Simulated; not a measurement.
Breaking the F1–H2 bond in HF (multiplicity 1 held). Energies count from the point at 0.925 Å.


Restricted levels (R-, RO-) in cc, def2 and unpolarised 6-31G sets keep to the state of the molecule at rest. Unrestricted levels (U-) break spin symmetry where that is lower. Curves can end on different states.

Correlated levels freeze the cores.

Programs: an electronic-structure code. Values without a source in brackets are computed.

**Question.** One of these levels gives 4.455 eV for the energy at R = 3.698 Å. Which?
A. U-HF/cc-pVDZ
B. U-CCSD(T)/cc-pVDZ
C. R-CCSD(T)/cc-pVDZ

**Answer.** C, R-CCSD(T)/cc-pVDZ. The others give 3.933 (U-HF/cc-pVDZ), 5.476 (U-CCSD(T)/cc-pVDZ). The R-CCSD(T) value is a failure of the method, not the bond's true energy: on a closed-shell reference the perturbative triples overshoot as the bond breaks, so the curve turns over and ends too low.

Doubts at one or more of the structures used: a spin-contaminated determinant (U-HF/cc-pVDZ, U-CCSD(T)/cc-pVDZ); other coupled-cluster roots lie near (R-CCSD(T)/cc-pVDZ); T1 above 0.05 (R-CCSD(T)/cc-pVDZ); a restricted determinant that unrestricted orbitals would lower (R-CCSD(T)/cc-pVDZ).
